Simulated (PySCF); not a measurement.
The aim was a calculation of H₃N, charge -1, doublet, at the geometry of the source list (a state made from the parent by changing its charge; the spin is typed, not shown lowest) (in this run its highest filled SCF level lies above zero, so its values depend strongly on the basis, on diffuse functions most of all) with CCSD/6-31G (PySCF).

PySCF was given this input:
```python
from pyscf import gto, scf, cc

mol = gto.Mole()
mol.atom = '''
N 
H  1 1.012867
H  1 1.012859 2 107.585716
H  1 1.012870 3 107.582142 2 115.648352
'''
mol.basis = '6-31g'
mol.charge = 0
mol.spin = 1
mol.verbose = 5
mol.build()

mf = scf.UHF(mol)
mf.kernel()

mycc = cc.CCSD(mf)
mycc.kernel()
print('E(CCSD) = %.10f' % mycc.e_tot)
mf.analyze()
```

Output, abridged:

```
Traceback (most recent call last):
  File "input.py", line 14, in <module>
  File "site-packages/pyscf/gto/mole.py", line 2604, in build
  File "site-packages/pyscf/gto/mole.py", line 2392, in nelec
RuntimeError: Electron number 10 and spin 1 are not consistent
Note mol.spin = 2S = Nalpha - Nbeta, not 2S+1
```

Problem. Why isn't this the intended calculation, and what should change?

Solution. The charge was typed as 0. The program stops before any SCF cycle: `RuntimeError: Electron number 10 and spin 1 are not consistent`. Mend: charge=-1.
```diff
 mol.basis = '6-31g'
-mol.charge = 0
+mol.charge = -1
 mol.spin = 1
```
The mended run converges to -56.09230 Eh.
